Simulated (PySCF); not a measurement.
What does the PBE0/6-31+G* structure of `c1cc[o+]cc1` look like in three dimensions? (Charge +1.)

```
atom  x, y, z in Å
C1    -0.315    1.163   -0.289
C2    -1.229    0.107   -0.226
C3    -0.735   -1.172   -0.141
O4     0.569   -1.404   -0.121
C5     1.454   -0.421   -0.178
C6     1.056    0.891   -0.264
H7    -0.669    2.188   -0.358
H8    -2.302    0.267   -0.242
H9    -1.317   -2.085   -0.085
H10    2.475   -0.784   -0.149
H11    1.803    1.676   -0.311
```

Any rigid rotation of these coordinates is as good. Atoms count from 1 in this order. The 6 heavy atoms lie in one plane (0.000 Å rms). C1 (aromatic CH carbon) is planar (angles 120.2°, 120.2° and 119.6°, sum 360.0°, 0.00 Å off the plane of its three neighbours). C2 (aromatic CH carbon) is planar (angles 122.3°, 119.6° and 118.1°, sum 360.0°, 0.00 Å off the plane of its three neighbours). O4 (ring oxygen) is bent (angle 121.8°).

Bonds between heavy atoms (Å): C1–C2 1.398, C2–C3 1.373, C3–O4 1.325, O4–C5 1.324, C5–C6 1.373, C1–C6 1.398.

Level of theory: PySCF, PBE0/6-31+G* geometry optimisation, gas phase.

Point group: C2v (every atom within 0.08 Å of its image). PBE0/6-31+G* frequencies: not computed here. Isolated species at its PBE0/6-31+G* geometry, gas phase.

Hardware: one thread, Arm Neoverse V1 (aarch64), shared host with 32 logical CPUs at a one-minute load of 18. Cost: 20 s of wall time, 0.50 GiB resident at most. These figures are those of the optimisation.
